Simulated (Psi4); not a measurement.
**One shape, several levels: triplet C2H3FO**

Aim: a comparison of 3 runs (U-wB97X/aug-cc-pVDZ, UCAM-B3LYP/aug-cc-pVDZ, UM06-2X/aug-cc-pVDZ) of triplet C2H3FO. 

Program for the calculation: Psi4 1.11.

**1. The system as given**

C2H3FO has 7 atoms, charge 0, and is taken as a triplet. SMILES of the parent species: `CC(=O)F`. The coordinates come from a PBE0-D4/def2-TZVP relaxation. That shape belongs to the parent species and isn't relaxed for this state.

Bond lengths: C1–C2 1.488 Å, C2–O3 1.179 Å, C2–F4 1.351 Å, C1–H5 1.087 Å, C1–H6 1.092 Å, C1–H7 1.092 Å. Angles: C1–C2–O3 129.2°, C1–C2–F4 110.5°, O3–C2–F4 120.2°, C2–C1–H5 109.9°, C2–C1–H6 109.4°, C2–C1–H7 109.4°, H5–C1–H6 110.4°, H5–C1–H7 110.4°, H6–C1–H7 107.3°.

**2. Energy and gradient at U-wB97X/aug-cc-pVDZ (run 1)**

job.py

```python
import psi4

psi4.set_memory(1600000000)
psi4.set_num_threads(1)
psi4.set_output_file('output.dat', False)

m = psi4.geometry("""
0 3
C      0.485310     0.015050     0.443640
C     -0.694890    -0.034350    -0.460580
O     -1.835410    -0.165690    -0.191770
F     -0.310690     0.097630    -1.749400
H      0.165320    -0.091900     1.476660
H      1.180650    -0.783140     0.176830
H      1.009710     0.962410     0.304610
units angstrom
symmetry c1
""")

psi4.set_options({
    'basis': 'aug-cc-pVDZ',
    'reference': 'uks',
    'puream': True,
    'e_convergence': 1e-09,
    'd_convergence': 1e-08,
    'scf_type': 'pk',
    'dft_radial_points': 99,
    'dft_spherical_points': 590,
    'maxiter': 100,
})

e_tot, wfn = psi4.gradient('wb97x', molecule=m, return_wfn=True)
psi4.oeprop(wfn, 'LOWDIN_CHARGES', 'QUADRUPOLE', 'MULLIKEN_CHARGES')
print('gradient / Eh bohr^-1')
print(e_tot.np.round(6))
print(f'energy = {wfn.energy():.10f} Eh')
for k, v in sorted(psi4.core.scalar_variables().items()):
    print(f'{k:45s} {v:18.10f}')
```

On the command line:

```sh
$ python job.py
```

output.dat:

```text
[...]
  Running in c1 symmetry.
[...]
  Nuclear repulsion =  119.233300920272825
[...]
  Multiplicity = 3
[...]
  Nalpha       = 17
  Nbeta        = 15
[...]
    Number of basis functions: 119
[...]
   @UKS iter   1:  -252.73968394554441   -3.49599e-01   4.04688e-03 ADIIS/DIIS
[...]
   @UKS iter  16:  -252.86420125770394   -4.68958e-12   4.25226e-09 DIIS
[...]
   @S^2 Observed:                2.006980291E+00
[...]
  @UKS Final Energy:  -252.86420125770394
   => Energetics <=
    Nuclear Repulsion Energy =            119.2333009202728249
    One-Electron Energy =                -582.7072207431072002
    Two-Electron Energy =                 232.6100534657305161
    DFT Exchange-Correlation Energy =     -22.0003349006000910
    Empirical Dispersion Energy =           0.0000000000000000
    VV10 Nonlocal Energy =                  0.0000000000000000
    Total Energy =                       -252.8642012577039395
[...]
  -Total Gradient:
     Atom            X                  Y                   Z
    ------   -----------------  -----------------  -----------------
       1        0.012107159686     0.001570232882    -0.005355865643
       2       -0.232748215051    -0.025432940922     0.036253546687
       3        0.219612163426     0.025060347185    -0.048673400192
       4        0.009940036661    -0.001107900233     0.028400099535
       5       -0.002147056763     0.000348147901    -0.007619593350
       6       -0.004248135173     0.008135478281    -0.000884288769
       7       -0.002607260913    -0.008583167731    -0.002108617620
[...]
 Multipole Moments:
 ------------------------------------------------------------------------------------
     Multipole            Electronic (a.u.)      Nuclear  (a.u.)        Total (a.u.)
 ------------------------------------------------------------------------------------
 L = 1.  Multiply by 2.5417464519 to convert [e a0] to [Debye]
 Dipole X            :         -3.1820837            3.5622939            0.3802102
 Dipole Y            :         -0.0201663            0.0173810           -0.0027853
 Dipole Z            :         -3.9816419            4.5284685            0.5468266
 Magnitude           :                                                    0.6660231
 L = 2.  Multiply by 1.3450342976 to convert [e a0^2] to [Debye ang]
 Quadrupole XX       :       -111.1147841           93.9010617          -17.2137224
 Quadrupole XY       :         -7.7283324            7.6281715           -0.1001610
[...]
```

The script printed:

```text
gradient / Eh bohr^-1
[[ 0.012107  0.00157  -0.005356]
 [-0.232748 -0.025433  0.036254]
 [ 0.219612  0.02506  -0.048673]
 [ 0.00994  -0.001108  0.0284  ]
 [-0.002147  0.000348 -0.00762 ]
 [-0.004248  0.008135 -0.000884]
 [-0.002607 -0.008583 -0.002109]]
energy = -252.8642012577 Eh
CURRENT ENERGY                                   -252.8642012577
CURRENT REFERENCE ENERGY                         -252.8642012577
DD SOLVATION ENERGY                                 0.0000000000
DFT FUNCTIONAL TOTAL ENERGY                      -252.8642012577
DFT TOTAL ENERGY                                 -252.8642012577
DFT VV10 ENERGY                                     0.0000000000
DFT XC ENERGY                                     -22.0003349006
GRID ELECTRONS ALPHA                               17.0000004472
GRID ELECTRONS BETA                                15.0000001013
GRID ELECTRONS TOTAL                               32.0000005486
NUCLEAR REPULSION ENERGY                          119.2333009203
ONE-ELECTRON ENERGY                              -582.7072207431
PCM POLARIZATION ENERGY                             0.0000000000
PE ENERGY                                           0.0000000000
SCF ITERATION ENERGY                             -252.8642012577
SCF ITERATIONS                                     16.0000000000
SCF TOTAL ENERGY                                 -252.8642012577
TWO-ELECTRON ENERGY                               232.6100534657
XC GRID RADIAL POINTS                              99.0000000000
XC GRID SPHERICAL POINTS                          590.0000000000
XC GRID TOTAL POINTS                           392797.0000000000
```

Wall time 57 s (1 thread of Intel Xeon 6975P-C (Granite Rapids), shared host); peak memory 0.92 GiB.

**3. Energy and gradient at UCAM-B3LYP/aug-cc-pVDZ (run 2)**

job.json

```json
{
 "schema_name": "qcschema_input",
 "schema_version": 1,
 "molecule": {
  "schema_name": "qcschema_molecule",
  "schema_version": 2,
  "symbols": ["C", "C", "O", "F", "H", "H", "H"],
  "geometry": [0.91710299, 0.02844038, 0.8383581, -1.31315179, -0.06491209, -0.87037006, -3.46842223, -0.31310872, -0.36239278, -0.58711901, 0.18449396, -3.30588688, 0.31240952, -0.17366583, 2.79048298, 2.23110515, -1.47992012, 0.33416027, 1.90807537, 1.81869132, 0.57562947],
  "molecular_charge": 0,
  "molecular_multiplicity": 3,
  "fix_symmetry": "c1",
  "fix_com": true,
  "fix_orientation": true
 },
 "driver": "gradient",
 "model": {
  "method": "cam-b3lyp",
  "basis": "aug-cc-pVDZ"
 },
 "keywords": {
  "reference": "uks",
  "puream": true,
  "e_convergence": 1e-09,
  "d_convergence": 1e-08,
  "scf_type": "pk",
  "dft_radial_points": 99,
  "dft_spherical_points": 590,
  "maxiter": 100,
  "scf_properties": ["LOWDIN_CHARGES", "MAYER_INDICES", "WIBERG_LOWDIN_INDICES"]
 }
}
```

On the command line:

```sh
$ psi4 --qcschema job.json -n 1 --memory 1600MB
```

stdout:

```text
[...]
  Running in c1 symmetry.
[...]
  Nuclear repulsion =  119.233300925692603
[...]
  Multiplicity = 3
[...]
  Nalpha       = 17
  Nbeta        = 15
[...]
    Number of basis functions: 119
[...]
   @UKS iter   1:  -252.66486491871223   -2.42895e-01   4.85598e-03 ADIIS/DIIS
[...]
   @UKS iter  15:  -252.83778332391617   -2.72848e-12   8.41816e-09 DIIS
[...]
   @S^2 Observed:                2.006731791E+00
[...]
  @UKS Final Energy:  -252.83778332391617
   => Energetics <=
    Nuclear Repulsion Energy =            119.2333009256926033
    One-Electron Energy =                -582.7055879444844777
    Two-Electron Energy =                 233.3859369013889022
    DFT Exchange-Correlation Energy =     -22.7514332065132194
    Empirical Dispersion Energy =           0.0000000000000000
    VV10 Nonlocal Energy =                  0.0000000000000000
    Total Energy =                       -252.8377833239161703
[...]
 Multipole Moments:
 ------------------------------------------------------------------------------------
     Multipole            Electronic (a.u.)      Nuclear  (a.u.)        Total (a.u.)
 ------------------------------------------------------------------------------------
 L = 1.  Multiply by 2.5417464519 to convert [e a0] to [Debye]
 Dipole X            :         31.3486662          -30.9561517            0.3925145
 Dipole Y            :          0.8960311           -0.8981490           -0.0021179
 Dipole Z            :         29.6980650          -29.1439232            0.5541418
 Magnitude           :                                                    0.6790767
[...]
  -Total Gradient:
     Atom            X                  Y                   Z
    ------   -----------------  -----------------  -----------------
       1        0.012172402353     0.001606293221    -0.005759211978
       2       -0.227063466222    -0.024850566316     0.035905948443
       3        0.214048844065     0.024425619261    -0.047445401907
       4        0.009906457121    -0.001031675974     0.027312620962
       5       -0.002418524024     0.000279404581    -0.007043698281
       6       -0.004137934760     0.008072963078    -0.000882873513
       7       -0.002511319824    -0.008501698788    -0.002096629388
[...]
```

The result, in JSON:

```text
{
 "driver": "gradient",
 "model": {
  "method": "cam-b3lyp",
  "basis": "aug-cc-pVDZ"
 },
 "success": true,
 "return_result": [0.012172402352750779, 0.0016062932208839027, -0.005759211977529453, -0.2270634662223662, -0.024850566315757956, 0.035905948442989326, 0.21404884406546082, 0.02442561926050378, -0.04744540190693618, 0.009906457120709755, -0.001031675974104803, 0.02731262096231188, -0.0024185240235523806, 0.00027940458066211087, -0.007043698280802618, -0.00413793476027767, 0.008072963077724829, -0.0008828735131807541, -0.0025113198239440637, -0.008501698788422149, -0.002096629388043175],
 "properties": {
  "calcinfo_nbasis": 119,
  "calcinfo_nmo": 119,
  "calcinfo_nalpha": 17,
  "calcinfo_nbeta": 15,
  "calcinfo_natom": 7,
  "nuclear_repulsion_energy": 119.2333009256926,
  "return_energy": -252.83778332391617,
  "return_gradient": [0.012172402352750779, 0.0016062932208839027, -0.005759211977529453, -0.2270634662223662, -0.024850566315757956, 0.035905948442989326, 0.21404884406546082, 0.02442561926050378, -0.04744540190693618, 0.009906457120709755, -0.001031675974104803, 0.02731262096231188, -0.0024185240235523806, 0.00027940458066211087, -0.007043698280802618, -0.00413793476027767, 0.008072963077724829, -0.0008828735131807541, -0.0025113198239440637, -0.008501698788422149, -0.002096629388043175],
  "scf_one_electron_energy": -582.7055879444845,
  "scf_two_electron_energy": 233.3859369013889,
  "scf_xc_energy": -22.75143320651322,
  "scf_dipole_moment": [0.3925144797265929, -0.0021179097850461126, 0.5541417763066647],
  "scf_total_energy": -252.83778332391617,
  "scf_total_gradient": [0.012172402352750779, 0.0016062932208839027, -0.005759211977529453, -0.2270634662223662, -0.024850566315757956, 0.035905948442989326, 0.21404884406546082, 0.02442561926050378, -0.04744540190693618, 0.009906457120709755, -0.001031675974104803, 0.02731262096231188, -0.0024185240235523806, 0.00027940458066211087, -0.007043698280802618, -0.00413793476027767, 0.008072963077724829, -0.0008828735131807541, -0.0025113198239440637, -0.008501698788422149, -0.002096629388043175],
  "scf_iterations": 15
 }
}
```

It took 57 s on 1 thread of Intel Xeon 6975P-C (Granite Rapids), shared host; peak memory 0.93 GiB.

**4. Energy and gradient at UM06-2X/aug-cc-pVDZ (run 3)**

job.dat

```
memory 1600 mb

molecule molecule1 {
  0 3
  C      0.485310     0.015050     0.443640
  C     -0.694890    -0.034350    -0.460580
  O     -1.835410    -0.165690    -0.191770
  F     -0.310690     0.097630    -1.749400
  H      0.165320    -0.091900     1.476660
  H      1.180650    -0.783140     0.176830
  H      1.009710     0.962410     0.304610
  units angstrom
  symmetry c1
}

set basis aug-cc-pVDZ
set reference uks
set puream true
set e_convergence 1e-09
set d_convergence 1e-08
set scf_type pk
set dft_radial_points 99
set dft_spherical_points 590
set maxiter 100

energy_value, wavefunction = gradient("m06-2x", return_wfn=True)
oeprop(wavefunction, "LOWDIN_CHARGES", "MULLIKEN_CHARGES", "DIPOLE")
```

On the command line:

```sh
$ psi4 job.dat job.out -n 1
```

job.out:

```text
[...]
  Running in c1 symmetry.
[...]
  Nuclear repulsion =  119.233300920272825
[...]
  Multiplicity = 3
[...]
  Nalpha       = 17
  Nbeta        = 15
[...]
    Number of basis functions: 119
[...]
   @UKS iter   1:  -252.67237282691016   -2.28014e-01   4.51759e-03 DIIS/ADIIS
[...]
   @UKS iter  15:  -252.82521048019154   -5.20117e-12   7.47541e-09 DIIS
[...]
   @S^2 Observed:                2.006686059E+00
[...]
  @UKS Final Energy:  -252.82521048019154
   => Energetics <=
    Nuclear Repulsion Energy =            119.2333009202728249
    One-Electron Energy =                -582.6708713385157807
    Two-Electron Energy =                 225.4829893286212439
    DFT Exchange-Correlation Energy =     -14.8706293905698281
    Empirical Dispersion Energy =           0.0000000000000000
    VV10 Nonlocal Energy =                  0.0000000000000000
    Total Energy =                       -252.8252104801915436
[...]
  -Total Gradient:
     Atom            X                  Y                   Z
    ------   -----------------  -----------------  -----------------
       1        0.010644751242     0.001547519226    -0.007000011896
       2       -0.234008340886    -0.025984394098     0.042100927031
       3        0.220063736846     0.025132046077    -0.049049148504
       4        0.011167850853    -0.000581044745     0.022846498170
       5       -0.002049617678     0.000256159981    -0.006232587398
       6       -0.003648118830     0.007522463954    -0.000748026125
       7       -0.002135076427    -0.007892255802    -0.001876904500
[...]
 Multipole Moments:
 ------------------------------------------------------------------------------------
     Multipole            Electronic (a.u.)      Nuclear  (a.u.)        Total (a.u.)
 ------------------------------------------------------------------------------------
 L = 1.  Multiply by 2.5417464519 to convert [e a0] to [Debye]
 Dipole X            :         -3.2021285            3.5622939            0.3601654
 Dipole Y            :         -0.0225579            0.0173810           -0.0051769
 Dipole Z            :         -3.9757682            4.5284685            0.5527002
 Magnitude           :                                                    0.6597147
[...]
```

Run time: 76 s. Hardware: 1 thread of Intel Xeon 6975P-C (Granite Rapids), shared host; peak memory 0.74 GiB.

**5. Overview of the runs**

```tsv
run	level	energy (Eh)	dipole moment (D)	HOMO energy (eV)	LUMO energy (eV)	wall time
1	U-wB97X/aug-cc-pVDZ	-252.864201	1.69	-5.89	-3.62	57 s
2	UCAM-B3LYP/aug-cc-pVDZ	-252.837783	1.73	-4.98	-4.79	57 s
3	UM06-2X/aug-cc-pVDZ	-252.825210	1.68	-4.72	-4.64	76 s
```

**6. Summary of results**

| quantity | value |
| --- | --- |
| run 3: total energy | -252.82521 Eh |
| run 3: dipole moment | 1.68 D |
| run 3: HOMO energy (highest over α and β) | -4.72 eV |
| run 3: LUMO energy (lowest over α and β) | -4.64 eV |
| run 3: ⟨S²⟩ | 2.007 |
| run 3: largest force on an atom | 12.299 eV/Å |

The dipole moment (its size) runs from 1.68 D (UM06-2X/aug-cc-pVDZ) to 1.73 D (UCAM-B3LYP/aug-cc-pVDZ). Totals of different functionals can't be ranked against each other. All runs together took 3.2 min, the longest 76 s.
